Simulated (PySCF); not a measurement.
CCl4, charge -1, doublet, at the geometry of the source list (a state made from the parent by changing its charge; the spin is typed, not shown lowest) (in this run its highest filled SCF level lies above zero, so its values depend strongly on the basis, on diffuse functions most of all). Base run: PySCF with MP2/STO-3G.

The PySCF input:
```python
from pyscf import gto, scf, mp

mol = gto.Mole()
mol.atom = '''
    Cl    1.347700   -1.142000   -0.091000
    C     0.000000    0.000000    0.000000
    Cl    0.627200    1.653900   -0.005500
    Cl   -1.064200   -0.231600   -1.393800
    Cl   -0.910800   -0.280300    1.490200
'''
mol.basis = 'sto-3g'
mol.charge = -1
mol.spin = 1
mol.verbose = 4
mol.build()

mf = scf.UHF(mol)
mf.kernel()

pt = mp.MP2(mf)
pt.kernel()
print('E(MP2) = %.10f' % pt.e_tot)
```

The base run was repeated with changes; each row names its change, and settings that it needs were set with it.

```csv
change,ΔE vs base (mEh),MP2 correlation (Eh),basis functions
base,0.000,-0.07305,41
frozen = 22,7.204,-0.06584,41
method = cisd,-12.953,-,41
cart = on,0.000,-0.07305,41
method = ccsd(t),-18.575,-0.07305,41
density fitting = JK and correlation,-0.929,-0.07304,41
frozen = 20,0.598,-0.07245,41
method = ccsd,-15.651,-0.07305,41
frozen = 21,0.599,-0.07245,41
```

Open shells are given as the SCF converged; they aren't shown to be the lowest states, and a large step between rows can be another state.
